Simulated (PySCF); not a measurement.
Donors bound to Al(CH3)3. Isolated molecules, 0 K electronic values unless said otherwise. One relaxed conformer stands for each flexible species; it need not be the lowest. Strings in code marks are SMILES.

Excitations are Tamm–Dancoff values on a coarser integration grid. The basis has no diffuse functions, so Rydberg states are missing or too high.

A: adduct with O(CH3)2
B: free base CH3OH (`OC`)
C: free base pyridine
D: free base S(CH3)2
E: adduct with NH3 ([Al(CH3)3(NH3)])

Question: Rank these by T1 excitation (TDA) (lowest first), as M06-2X/def2-TZVP // PBE0-D3(BJ)/def2-SVP (PySCF 2.14.0) gives it.

Answer: C (4.33 eV), D (5.03 eV), E (5.99 eV), A (6.49 eV), B (7.02 eV)
